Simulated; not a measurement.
A trace of molecular dynamics of C$_{3}$H$_{7}$FS$_{2}$ (13 atoms, charge 0, multiplicity 1).

Method: RKS PBE/STO-3G.

* ensemble: NVT, Nosé–Hoover chain
* set temperature: 300 K
* thermostat: time constant 100 fs, chain length 3 (defaults)
* seed: 348658

| time (fs) | T (K) | potential energy less start (eV) | conserved less start (meV/atom) |
| --- | --- | --- | --- |
| 0.0 | 300 | 0.000 | 0.00 |
| 10.0 | 155 | 0.210 | 0.23 |
| 20.0 | 137 | 0.239 | 0.30 |
| 30.0 | 163 | 0.206 | 0.26 |
| 40.0 | 172 | 0.202 | 0.39 |
| 50.0 | 153 | 0.244 | 0.53 |
| 60.0 | 171 | 0.227 | 0.46 |
| 70.0 | 110 | 0.332 | 0.63 |
| 80.0 | 206 | 0.213 | 0.56 |
| 90.0 | 212 | 0.224 | 0.43 |
| 100.0 | 150 | 0.333 | 0.60 |
| 110.0 | 204 | 0.273 | 0.43 |
| 120.0 | 288 | 0.170 | 0.29 |
| 130.0 | 204 | 0.311 | 0.47 |
| 140.0 | 208 | 0.320 | 0.47 |
| 150.0 | 215 | 0.323 | 0.62 |
| 160.0 | 190 | 0.377 | 1.01 |
| 170.0 | 178 | 0.407 | 0.93 |
| 180.0 | 218 | 0.357 | 0.71 |
| 190.0 | 175 | 0.429 | 0.70 |
| 200.0 | 222 | 0.373 | 0.53 |
| 210.0 | 246 | 0.349 | 0.35 |
| 220.0 | 242 | 0.371 | 0.44 |
| 230.0 | 260 | 0.366 | 0.71 |
| 240.0 | 318 | 0.297 | 0.62 |
| 250.0 | 214 | 0.464 | 0.80 |

Problem. Can this run be trusted? Judge the integration.

Solution. The conserved energy stayed within 1.1 meV per atom of its start (net change 0.8 meV per atom), so the integration is sound. The mean temperature of the second half is 25 % below the set value. A run of 0.25 ps of so small a system gives no equilibrium averages. Limits of this set-up: minimal basis. The time step was 1 fs.

Run time: 8.1 min on 1 CPU thread of a shared host.
